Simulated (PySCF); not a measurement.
# Curvature of the energy in the electron number along group 16, charge -1

Calculated with PySCF 2.14, in aug-cc-pVTZ-DK, spin-free X2C, aug-cc-pVTZ-PP with ECP10MDF, ECP, aug-cc-pVTZ-PP with ECP28MDF, ECP, aug-cc-pVTZ-PP with ECP60MDF, ECP: one orbital is emptied in steps, and each cell gives the departure of E from the straight line at half an electron, in eV (from a cubic fit). The exact functional gives zero.

| species | orbital | LDA | PBE | r2SCAN | PBE0 | BHandHLYP | LC-wPBE |
| --- | --- | --- | --- | --- | --- | --- | --- |
| S⁻ | 3p beta | -0.90 | -0.85 | -0.78 | -0.57 | -0.31 | 0.08 |
| Se⁻ | 4p beta | -0.84 | -0.80 | -0.73 | -0.54 | -0.31 | 0.09 |
| Te⁻ | 5p beta | -0.76 | -0.73 | -0.66 | -0.49 | -0.29 | 0.10 |
| Po⁻ | 6p beta | -0.73 | -0.70 | -0.62 | -0.48 | -0.29 | 0.10 |

**Question.** How does the mean departure depend on the functional?

**Answer.** LDA -0.81 eV; PBE -0.77 eV; r2SCAN -0.70 eV; PBE0 -0.52 eV; BHandHLYP -0.30 eV; LC-wPBE 0.09 eV. Semilocal functionals are convex (delocalisation error), and exact exchange removes curvature roughly in proportion to its share, so among the functionals the range-separated hybrids usually come closest to zero.

At the full anion the orbital energy is positive in some cells, where the basis helps to hold the electron.

No spin-orbit coupling is included.

Run times: 24 timed runs behind this took 1.4 to 16 s of wall time each (median 4.4 s), on one thread of various AMD EPYC and Arm Neoverse processors. The hosts were shared with other jobs.
